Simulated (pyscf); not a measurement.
A first-order saddle from PySCF, ωB97X-D3(BJ)/def2-SVP:

```xyz
10

As     0.1006     0.9353    -1.7499
O      0.5353     0.7144    -0.0248
Si    -0.3061    -0.0484     1.2137
H     -1.3902     0.5976    -1.6467
H      0.4151    -0.4859    -2.2206
H     -0.5618    -1.5284     1.9945
H     -1.5200    -0.4285     0.4331
H      0.7345     0.1776     2.2445
H     -1.4085     0.2067     2.4704
H     -1.1582    -0.8187     2.4978
```

Surface: singlet, charge 0. Lowest wavenumbers (cm⁻¹): 1456i, 65, 155, 193, 282.

### Question
What reaction is this the transition state of?

### Answer
H₃Si–O–AsH₂ (SMILES [SiH3]O[AsH2]) + H₂ (SMILES [H][H]) <-> H₃Si–O–AsH₂ (SMILES [SiH3]O[AsH2]) + H₂ (SMILES [H][H]), a four-centre exchange read from left to right: H–Si, H–H broken and H–Si, H–H formed. At ωB97M-D3(BJ)/def2-TZVP it lies +236.6 kJ/mol from the left side and +236.6 kJ/mol from the right (each side as separated species at their lowest minima found). At the saddle there is also a short H–Si contact that neither side keeps. The same reactants have a lower exit, to AsH₃ + HO–SiH₃ (barrier +208.9 kJ/mol at ωB97M-D3(BJ)/def2-TZVP, against +236.6 kJ/mol here). H₃Si–O–AsH₂ lies 44.7 kJ/mol over its isomer HO–SiH₂–AsH₂ (electronic energy, ωB97M-D3(BJ)/def2-TZVP). A second saddle joins the same two sides by H exchange at As instead of Si, and lies higher at ωB97X-D3(BJ)/def2-SVP; neither need be the lowest between these sides. Elements up to Kr have no core potential and no relativistic terms here.
